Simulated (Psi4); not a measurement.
# CH5BF− (SMILES [BH3-]CF) at CAM-B3LYP/aug-cc-pVDZ, part 2 of 2

Psi4 1.11.

### Step 3. The distorted shape

The input, input.inp:

```
memory 1.6 GB

molecule geom {
  -1 1
  B      0.108377     0.280277    -1.050721
  C      1.145297    -0.752733    -0.295591
  F      2.200507    -1.261413    -1.090591
  H     -0.454213    -0.275543    -1.975821
  H      0.698797     1.268937    -1.445001
  H     -1.377000     0.863650     0.473950
  H      1.658597    -0.283413     0.557229
  H      0.640757    -1.654663     0.083199
  symmetry c1
}

set globals {
  basis aug-cc-pVDZ
  puream true
  e_convergence 1e-09
  d_convergence 1e-08
  scf_type pk
  dft_radial_points 99
  dft_spherical_points 590
}

e, wfn = gradient('cam-b3lyp', return_wfn=True)
oeprop(wfn, 'LOWDIN_CHARGES', 'DIPOLE', 'WIBERG_LOWDIN_INDICES', title='CAM-B3LYP')
print_variables()
```

Command:

```
psi4 input.inp input.out -n 1
```

input.out:

```text
Psi4 1.11 release

gradient() will perform analytic gradient computation.

   => Loading Basis Set <=

    Name: AUG-CC-PVDZ
    Role: ORBITAL
    Keyword: BASIS

         ---------------------------------------------------------
                                   SCF
                              RKS Reference
                        1 Threads,   1525 MiB Core
         ---------------------------------------------------------

  ==> Geometry <==

    Molecular point group: c1
    Full point group: C1

    Geometry (in Angstrom), charge = -1, multiplicity = 1:

       Center              X                  Y                   Z               Mass
    ------------   -----------------  -----------------  -----------------  -----------------
         B           -1.122713456630     0.917804276115    -0.239640277845    11.009305360000
         C           -0.085793456630    -0.115205723885     0.515489722155    12.000000000000
         F            0.969416543370    -0.623885723885    -0.279510277845    18.998403162730
         H           -1.685303456630     0.361984276115    -1.164740277845     1.007825032230
         H           -0.532293456630     1.906464276115    -0.633920277845     1.007825032230
         H           -2.608090456630     1.501177276115     1.285030722155     1.007825032230
         H            0.427506543370     0.354114276115     1.368309722155     1.007825032230
         H           -0.590333456630    -1.017135723885     0.894279722155     1.007825032230

  Running in c1 symmetry.

  Rotational constants: A =      1.09167  B =      0.25538  C =      0.22701 [cm^-1]
  Rotational constants: A =  32727.42952  B =   7655.99557  C =   6805.58861 [MHz]
  Nuclear repulsion =   67.344398734801231

  Charge       = -1
  Multiplicity = 1
  Electrons    = 26
  Nalpha       = 13
  Nbeta        = 13

  ==> Algorithm <==

  SCF Algorithm Type is PK.
  DIIS enabled.
  MOM disabled.
  Fractional occupation disabled.
  Guess Type is SAD.
  Energy threshold   = 1.00e-09
  Density threshold  = 1.00e-08
  Integral threshold = 1.00e-12

  ==> Primary Basis <==

  Basis Set: AUG-CC-PVDZ
    Blend: AUG-CC-PVDZ
    Number of shells: 52
    Number of basis functions: 114
    Number of Cartesian functions: 120
    Spherical Harmonics?: true
    Max angular momentum: 2

  ==> DFT Potential <==

   => LibXC <=

    Version 7.1.2

   => Composite Functional: CAM-B3LYP <=

    CAM-B3LYP Hyb-GGA Exchange-Correlation Functional

    Deriv               =              1
    GGA                 =           TRUE
    Meta                =          FALSE

    Exchange Hybrid     =           TRUE
    MP2 Hybrid          =          FALSE

   => Exchange Functionals <=

    0.3500         Becke 88 [omega = 0.3300]
    0.4600   Short-range recipe for B88 functional - erf [omega = 0.3300]

   => Exact (HF) Exchange <=

    0.4600            HF,LR [omega = 0.3300]
    0.1900               HF

   => Correlation Functionals <=

    0.1900   Vosko, Wilk & Nusair (VWN5)
    0.8100   Lee, Yang & Parr

   => LibXC Density Thresholds  <==

    XC_HYB_GGA_XC_CAM_B3LYP:  1.00E-14

   => Molecular Quadrature <=

    Radial Scheme          =       TREUTLER
    Pruning Scheme         =           NONE
    Nuclear Scheme         =       TREUTLER

    Blocking Scheme        =         OCTREE
    BS radius alpha        =              1
    Pruning alpha          =              1
    Radial Points          =             99
    Spherical Points       =            590
    Total Points           =         449366
    Total Blocks           =           3209
    Max Points             =            256
    Max Functions          =            114
    Weights Tolerance      =       1.00E-15

  ==> Integral Setup <==

  Using in-core PK algorithm.
   Calculation information:
      Number of atoms:                   8
      Number of AO shells:              52
      Number of primitives:            110
      Number of atomic orbitals:       120
      Number of basis functions:       114

      Integral cutoff                 1.00e-12
      Number of threads:                 1

  Performing in-core PK
  Using 64461870 doubles for integral storage.
  We computed 942226 shell quartets total.
  Whereas there are 950131 unique shell quartets.

  Computing range-separated integrals for PK
  We computed 942226 wK shell quartets total.
  Whereas there are 950131 wK unique shell quartets.

  ==> DiskJK: Disk-Based J/K Matrices <==

    J tasked:                  Yes
    K tasked:                  Yes
    wK tasked:                 Yes
    Omega:               3.300E-01
    Memory [MiB]:             1029
    Schwarz Cutoff:          1E-12

  Cached 7.7% of DFT collocation blocks in 0.106 [GiB].

  Minimum eigenvalue in the overlap matrix is 1.6600248023E-04.
  Reciprocal condition number of the overlap matrix is 1.6092673869E-05.
    Using symmetric orthogonalization.

  ==> Pre-Iterations <==

  SCF Guess: Superposition of Atomic Densities via on-the-fly atomic UHF (no occupation information).

   -------------------------
    Irrep   Nso     Nmo
   -------------------------
     A        114     114
   -------------------------
    Total     114     114
   -------------------------

  ==> Iterations <==

                        Total Energy        Delta E     RMS |[F,P]|

   @RKS iter SAD:  -164.74440080063420   -1.64744e+02   0.00000e+00
   @RKS iter   1:  -165.32842709043723   -5.84026e-01   6.17534e-03 ADIIS/DIIS
   @RKS iter   2:  -165.27079812290515    5.76290e-02   6.80690e-03 ADIIS/DIIS
   @RKS iter   3:  -165.69027946880013   -4.19481e-01   5.54482e-04 ADIIS/DIIS
   @RKS iter   4:  -165.69283096199229   -2.55149e-03   3.26753e-04 ADIIS/DIIS
   @RKS iter   5:  -165.69380095063809   -9.69989e-04   6.10670e-05 DIIS
   @RKS iter   6:  -165.69384903532963   -4.80847e-05   2.94040e-05 DIIS
   @RKS iter   7:  -165.69385658038024   -7.54505e-06   1.18015e-05 DIIS
   @RKS iter   8:  -165.69385836907568   -1.78870e-06   1.38495e-06 DIIS
   @RKS iter   9:  -165.69385841773268   -4.86570e-08   2.39922e-07 DIIS
   @RKS iter  10:  -165.69385841940121   -1.66852e-09   5.01618e-08 DIIS
   @RKS iter  11:  -165.69385841946684   -6.56257e-11   1.13415e-08 DIIS
   @RKS iter  12:  -165.69385841946951   -2.67164e-12   2.37771e-09 DIIS
  Energy and wave function converged.

  ==> Post-Iterations <==

   Electrons on quadrature grid:
      Ntotal   =   26.0000021005 ; deviation = 2.100e-06

    Orbital Energies [Eh]
    ---------------------

    Doubly Occupied:

       1A    -24.594592     2A    -10.133156     3A     -6.634172
       4A     -1.096422     5A     -0.587842     6A     -0.393642
       7A     -0.376556     8A     -0.375454     9A     -0.302731
      10A     -0.245584    11A     -0.178221    12A     -0.177881
      13A     -0.092440

    Virtual:

      14A      0.131562    15A      0.144516    16A      0.144999
      17A      0.157923    18A      0.172132    19A      0.172608
      20A      0.187673    21A      0.209397    22A      0.214701
      23A      0.238568    24A      0.259191    25A      0.268422
      26A      0.284301    27A      0.293418    28A      0.344532
      29A      0.349989    30A      0.357079    31A      0.381335
      32A      0.391209    33A      0.401126    34A      0.413277
      35A      0.432658    36A      0.447278    37A      0.459115
      38A      0.479277    39A      0.498455    40A      0.510254
      41A      0.534838    42A      0.551200    43A      0.553958
      44A      0.556610    45A      0.567200    46A      0.598545
      47A      0.604336    48A      0.610771    49A      0.635473
      50A      0.635622    51A      0.658221    52A      0.665777
      53A      0.713392    54A      0.726719    55A      0.729472
      56A      0.752547    57A      0.758374    58A      0.782725
      59A      0.798184    60A      0.810086    61A      0.824084
      62A      0.855056    63A      0.915349    64A      0.945690
      65A      0.970751    66A      1.045571    67A      1.087272
      68A      1.117164    69A      1.169947    70A      1.235871
      71A      1.253386    72A      1.293778    73A      1.313997
      74A      1.330525    75A      1.376286    76A      1.402293
      77A      1.458961    78A      1.521359    79A      1.545267
      80A      1.568925    81A      1.637732    82A      1.709126
      83A      1.713776    84A      1.754969    85A      1.820187
      86A      1.849918    87A      1.889604    88A      1.932893
      89A      1.943925    90A      1.984170    91A      1.991107
      92A      2.016825    93A      2.049335    94A      2.051519
      95A      2.121448    96A      2.161100    97A      2.181356
      98A      2.215916    99A      2.289319   100A      2.295496
     101A      2.405287   102A      2.465843   103A      2.505662
     104A      2.532141   105A      2.601305   106A      2.724653
     107A      2.768444   108A      2.888803   109A      3.411665
     110A      4.800837   111A      4.804600   112A      4.879883
     113A      4.893475   114A      4.911947

    Final Occupation by Irrep:
              A
    DOCC [    13 ]
    NA   [    13 ]
    NB   [    13 ]

  @RKS Final Energy:  -165.69385841946951

   => Energetics <=

    Nuclear Repulsion Energy =             67.3443987348012314
    One-Electron Energy =                -364.9121181755599537
    Two-Electron Energy =                 147.6785978328611861
    DFT Exchange-Correlation Energy =     -15.8047368115719760
    Empirical Dispersion Energy =           0.0000000000000000
    VV10 Nonlocal Energy =                  0.0000000000000000
    Total Energy =                       -165.6938584194695068

Computation Completed

Properties will be evaluated at   0.000000,   0.000000,   0.000000 [a0]

Properties computed using the SCF density matrix

 Multipole Moments:

 ------------------------------------------------------------------------------------
     Multipole            Electronic (a.u.)      Nuclear  (a.u.)        Total (a.u.)
 ------------------------------------------------------------------------------------

 L = 1.  Multiply by 2.5417464519 to convert [e a0] to [Debye]
 Dipole X            :          6.9840397           -4.5204014            2.4636383
 Dipole Y            :         -4.3130516            2.6256231           -1.6874286
 Dipole Z            :         -2.5638390            2.1318077           -0.4320313
 Magnitude           :                                                    3.0172139

 ------------------------------------------------------------------------------------

	total time  =         56 seconds =       0.93 minutes

         ------------------------------------------------------------
                                   SCF GRAD
         ------------------------------------------------------------

  ==> Geometry <==

    Molecular point group: c1
    Full point group: C1

    Geometry (in Angstrom), charge = -1, multiplicity = 1:

       Center              X                  Y                   Z               Mass
    ------------   -----------------  -----------------  -----------------  -----------------
         B           -1.122713456630     0.917804276115    -0.239640277845    11.009305360000
         C           -0.085793456630    -0.115205723885     0.515489722155    12.000000000000
         F            0.969416543370    -0.623885723885    -0.279510277845    18.998403162730
         H           -1.685303456630     0.361984276115    -1.164740277845     1.007825032230
         H           -0.532293456630     1.906464276115    -0.633920277845     1.007825032230
         H           -2.608090456630     1.501177276115     1.285030722155     1.007825032230
         H            0.427506543370     0.354114276115     1.368309722155     1.007825032230
         H           -0.590333456630    -1.017135723885     0.894279722155     1.007825032230

  Nuclear repulsion =   67.344398734801231

  ==> Basis Set <==

  Basis Set: AUG-CC-PVDZ
    Blend: AUG-CC-PVDZ
    Number of shells: 52
    Number of basis functions: 114
    Number of Cartesian functions: 120
    Spherical Harmonics?: true
    Max angular momentum: 2

  ==> DirectJKGrad: Integral-Direct SCF Gradients <==

    Gradient:                    1
    J tasked:                  Yes
    K tasked:                  Yes
    wK tasked:                 Yes
    Omega:               3.300E-01
    Integrals threads:           1
    Schwarz Cutoff:          1E-12

  ==> DFT Potential <==

   => LibXC <=

    Version 7.1.2

   => Composite Functional: CAM-B3LYP <=

    CAM-B3LYP Hyb-GGA Exchange-Correlation Functional

    Deriv               =              1
    GGA                 =           TRUE
    Meta                =          FALSE

    Exchange Hybrid     =           TRUE
    MP2 Hybrid          =          FALSE

   => Exchange Functionals <=

    0.3500         Becke 88 [omega = 0.3300]
    0.4600   Short-range recipe for B88 functional - erf [omega = 0.3300]

   => Exact (HF) Exchange <=

    0.4600            HF,LR [omega = 0.3300]
    0.1900               HF

   => Correlation Functionals <=

    0.1900   Vosko, Wilk & Nusair (VWN5)
    0.8100   Lee, Yang & Parr

   => LibXC Density Thresholds  <==

    XC_HYB_GGA_XC_CAM_B3LYP:  1.00E-14

   => Molecular Quadrature <=

    Radial Scheme          =       TREUTLER
    Pruning Scheme         =           NONE
    Nuclear Scheme         =       TREUTLER

    Blocking Scheme        =         OCTREE
    BS radius alpha        =              1
    Pruning alpha          =              1
    Radial Points          =             99
    Spherical Points       =            590
    Total Points           =         449366
    Total Blocks           =           3209
    Max Points             =            256
    Max Functions          =            114
    Weights Tolerance      =       1.00E-15

  -Total Gradient:
     Atom            X                  Y                   Z
    ------   -----------------  -----------------  -----------------
       1       -0.009450289208     0.008593162489    -0.004331275376
       2        0.022392429656    -0.008477959100    -0.023633811352
       3       -0.006755560024    -0.000818106088     0.016863585143
       4        0.011414361198    -0.001520161501    -0.005078771400
       5        0.006748567122    -0.007763495536    -0.007270842862
       6       -0.027501984996     0.011330064665     0.026666646495
       7        0.001201887891    -0.001080438899    -0.001812428700
       8        0.001941927757    -0.000259081508    -0.001396773488

	total time  =         25 seconds =       0.42 minutes

Properties will be evaluated at   0.000000,   0.000000,   0.000000 [a0]

Properties computed using the CAM-B3LYP density matrix

 Multipole Moments:

 ------------------------------------------------------------------------------------
     Multipole            Electronic (a.u.)      Nuclear  (a.u.)        Total (a.u.)
 ------------------------------------------------------------------------------------

 L = 1.  Multiply by 2.5417464519 to convert [e a0] to [Debye]
 Dipole X            :          6.9840397           -4.5204014            2.4636383
 Dipole Y            :         -4.3130516            2.6256231           -1.6874286
 Dipole Z            :         -2.5638390            2.1318077           -0.4320313
 Magnitude           :                                                    3.0172139

 ------------------------------------------------------------------------------------
  Lowdin Charges: (a.u.)
   Center  Symbol    Alpha    Beta     Spin     Total
       1     B     2.62210  2.62210  0.00000 -0.24420
       2     C     3.10698  3.10698  0.00000 -0.21397
       3     F     4.51776  4.51776  0.00000 -0.03553
       4     H     0.55347  0.55347  0.00000 -0.10694
       5     H     0.55339  0.55339  0.00000 -0.10678
       6     H     0.57258  0.57258  0.00000 -0.14515
       7     H     0.53692  0.53692  0.00000 -0.07385
       8     H     0.53680  0.53680  0.00000 -0.07359

  Total alpha = 13.00000, Total beta = 13.00000, Total charge = -1.00000

  Wiberg Bond Indices using Orthogonal Lowdin Orbitals:

  Irrep: 1 Size: 8 x 8

                 1                   2                   3                   4                   5

    1     0.00000000000000     1.18474993755557     0.17710871616898     0.91508785643900     0.91486300223692
    2     1.18474993755557     0.00000000000000     1.70376297317155     0.21581898771419     0.21588043813850
    3     0.17710871616898     1.70376297317155     0.00000000000000     0.01692648853019     0.01703329682283
    4     0.91508785643900     0.21581898771419     0.01692648853019     0.00000000000000     0.18391458101847
    5     0.91486300223692     0.21588043813850     0.01703329682283     0.18391458101847     0.00000000000000
    6     0.70825698594788     0.15181853521948     0.01515266492197     0.07085058044151     0.07074122188547
    7     0.19051599379839     0.93774231117315     0.15812015999469     0.01846545101156     0.02201296827864
    8     0.19023455933768     0.93760001729964     0.15816810734548     0.02199381064014     0.01845270607773

                 6                   7                   8

    1     0.70825698594788     0.19051599379839     0.19023455933768
    2     0.15181853521948     0.93774231117315     0.93760001729964
    3     0.01515266492197     0.15812015999469     0.15816810734548
    4     0.07085058044151     0.01846545101156     0.02199381064014
    5     0.07074122188547     0.02201296827864     0.01845270607773
    6     0.00000000000000     0.01537978795571     0.01522867282784
    7     0.01537978795571     0.00000000000000     0.17264241763160
    8     0.01522867282784     0.17264241763160     0.00000000000000

  Atomic Valences:

 #  #
 Irrep: 1
      1:    4.280817051484409
      2:    5.347373200272068
      3:    2.246272406955685
      4:    1.443057755795044
      5:    1.442898214458563
      6:    1.047428449199871
      7:    1.514879089843738
      8:    1.514320291160112

  Variable Map:
  ----------------------------------------------------------------------------
  "CURRENT ENERGY"              =>    -165.693858419470
  "CURRENT REFERENCE ENERGY"    =>    -165.693858419470
  "DD SOLVATION ENERGY"         =>       0.000000000000
  "DFT FUNCTIONAL TOTAL ENERGY" =>    -165.693858419470
  "DFT TOTAL ENERGY"            =>    -165.693858419470
  "DFT VV10 ENERGY"             =>       0.000000000000
  "DFT XC ENERGY"               =>     -15.804736811572
  "GRID ELECTRONS ALPHA"        =>      13.000001050249
  "GRID ELECTRONS BETA"         =>      13.000001050249
  "GRID ELECTRONS TOTAL"        =>      26.000002100498
  "NUCLEAR REPULSION ENERGY"    =>      67.344398734801
  "ONE-ELECTRON ENERGY"         =>    -364.912118175560
  "PCM POLARIZATION ENERGY"     =>       0.000000000000
  "PE ENERGY"                   =>       0.000000000000
  "SCF ITERATION ENERGY"        =>    -165.693858419470
  "SCF ITERATIONS"              =>      12.000000000000
  "SCF TOTAL ENERGY"            =>    -165.693858419470
  "TWO-ELECTRON ENERGY"         =>     147.678597832861
  "XC GRID RADIAL POINTS"       =>      99.000000000000
  "XC GRID SPHERICAL POINTS"    =>     590.000000000000
  "XC GRID TOTAL POINTS"        =>  449366.000000000000

  Array Variable Map:
  ----------------------------------------------------------------------------
  "CAM-B3LYP DIPOLE"            =>       2.463638320810 ... -0.432031255167 1 by 3
  "CURRENT DIPOLE"              =>       2.463638320810 ... -0.432031255167 1 by 3
  "CURRENT GRADIENT"            =>      -0.009450289208 ... -0.001396773488 8 by 3
  "DFT TOTAL GRADIENT"          =>      -0.009450289208 ... -0.001396773488 8 by 3
  "SCF DIPOLE"                  =>       2.463638320810 ... -0.432031255167 1 by 3
  "SCF TOTAL ENERGIES"          =>    -164.744400800634 ... -165.693858419470 1 by 13
  "SCF TOTAL GRADIENT"          =>      -0.009450289208 ... -0.001396773488 8 by 3

    Psi4 run time: 0:01:21.01
```

Wall time 83 s (1 thread of AMD EPYC 7R43 (Zen 3), shared host); peak memory 0.84 GiB.

### Step 4. Results

This closing draws on all 2 parts.

At CAM-B3LYP/aug-cc-pVDZ:

```
                                                              quantity          value
                                             first shape: total energy  -165.77154 Eh
                                              first shape: HOMO energy       -3.66 eV
                                              first shape: LUMO energy        3.62 eV
    first shape: HOMO–LUMO gap (to an unbound level, set by the basis)        7.29 eV
                                 first shape: largest force on an atom     1.129 eV/Å
                                         distorted shape: total energy  -165.69386 Eh
                                          distorted shape: HOMO energy       -2.52 eV
                                          distorted shape: LUMO energy        3.58 eV
distorted shape: HOMO–LUMO gap (to an unbound level, set by the basis)        6.10 eV
                             distorted shape: largest force on an atom     2.054 eV/Å
     energy change with the B1–H6 bond stretched from 1.226 to 2.207 Å       2.114 eV
```

**Reading.** With the B1–H6 bond stretched from 1.226 to 2.207 Å the energy rises by 2.11 eV (204 kJ/mol). The first shape isn't relaxed at this level, so the change isn't measured from a minimum. The largest force (first shape) is 1.13 eV/Å: the shape isn't a stationary point for this species at this level.
